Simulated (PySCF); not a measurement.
Metal–ligand bonds in Cd(NH2)1–Y. All species are isolated molecules in the gas phase. One relaxed conformer stands for each flexible species; it need not be the lowest. Multiplicities are imposed; where one is given, others were not computed. In the def2 sets, heavy atoms carry core potentials. Quantity: electronic energy of homolysis of the metal–ligand bond (relaxed doublet parts, no counterpoise, zero-point or spin–orbit term). Level 1: PBE-D3(BJ)/def2-TZVP // PBE-D3(BJ)/def2-SVP (PySCF). Level 2: TPSSh-D3(BJ)/def2-TZVP // PBE-D3(BJ)/def2-SVP (PySCF).

```tsv
case	level 1 (kcal/mol)	level 2 (kcal/mol)
N(CH3)2: [Cd(NH2)(N(CH3)2)]	50.5	49.3
CH3: [Cd(NH2)(CH3)]	64.0	61.1
OCH3: [Cd(NH2)(OCH3)]	65.4	withheld
SH: [Cd(NH2)(SH)]	74.8	74.1
OH: [Cd(NH2)(OH)]	84.1	79.9
Cl: [Cd(NH2)(Cl)]	93.0	93.0
F: [Cd(NH2)(F)]	109.6	104.9
```

Question: Fit level 2 = a + b·x to the 6 complete rows by least squares, with x = level 1 in kcal/mol. Give a, b and the rms residual, and predict the withheld value.

Answer: Means of the 6 rows: x̄ = 79.333, ȳ = 77.05 kcal/mol. Σ(x − x̄)² = 2212.6 and Σ(x − x̄)(y − ȳ) = 2132.6, so b = 0.964 and a = ȳ − b·x̄ = 0.57 kcal/mol. The rms residual is 1.63 kcal/mol. At x = 65.4 the line gives 63.6 kcal/mol. The run for OCH3: [Cd(NH2)(OCH3)] gave 64.7 kcal/mol, so the line is off by 1.1 kcal/mol, within twice the rms residual.

Codes: PySCF.
